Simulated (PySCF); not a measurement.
**The first ionisation energy along the halogens**

All values are computed (PySCF 2.14, energy differences of UHF-based or UKS calculations, no spin-orbit coupling). Values in eV. The last column holds reference values (NIST; (s) semi-empirical, (t) theoretical, else measured). Unmarked ones compare directly (S terms, centres of terms, or small fine structure); those marked * lie between the lowest fine-structure levels and include a spin-orbit shift.

```
                               element                                   configurations     UHF  MP2 (valence)  SCS-MP2 (valence)  CCSD (valence)  CCSD(T) (valence)     PBE  reference
     F (aug-cc-pVTZ, non-relativistic)                      [He] 2s2 2p5 → [He] 2s2 2p4  15.674         17.312             17.300          17.205             17.265  17.668     17.427
Cl (aug-cc-pV(T+d)Z, non-relativistic)                      [Ne] 3s2 3p5 → [Ne] 3s2 3p4  11.775         12.769             12.768          12.728             12.777  12.978     12.974
Br (aug-cc-pVTZ-PP with ECP10MDF, ECP)            [Ar] 3d10 4s2 4p5 → [Ar] 3d10 4s2 4p4  10.717         11.574             11.573          11.573             11.616  11.752     11.844
 I (aug-cc-pVTZ-PP with ECP28MDF, ECP)            [Kr] 4d10 5s2 5p5 → [Kr] 4d10 5s2 5p4   9.546         10.287             10.288          10.305             10.345  10.498     10.519
At (aug-cc-pVTZ-PP with ECP60MDF, ECP)  [Xe] 4f14 5d10 6s2 6p5 → [Xe] 4f14 5d10 6s2 6p4   8.984          9.695              9.699           9.727              9.766   9.953    9.318 *
```

```
           method  elements  mean error (eV)  mean absolute error (eV)  largest error (eV)
              UHF         4           -1.263                     1.263              -1.753
    MP2 (valence)         4           -0.205                     0.205              -0.270
SCS-MP2 (valence)         4           -0.209                     0.209              -0.271
   CCSD (valence)         4           -0.238                     0.238              -0.271
CCSD(T) (valence)         4           -0.190                     0.190              -0.228
              PBE         4            0.033                     0.089               0.241
```

For At a determinant mixes LS terms or the coupling is close to jj, so these rows are model values.

Errors include the incompleteness of the basis and the frozen core.

"Valence" correlates the outer s and p shells and, in groups 3 to 12 and the f block, the outer d or f shell, open or full, or the next shell where the ion has no valence electron left; the wider scheme adds the next inner shell.
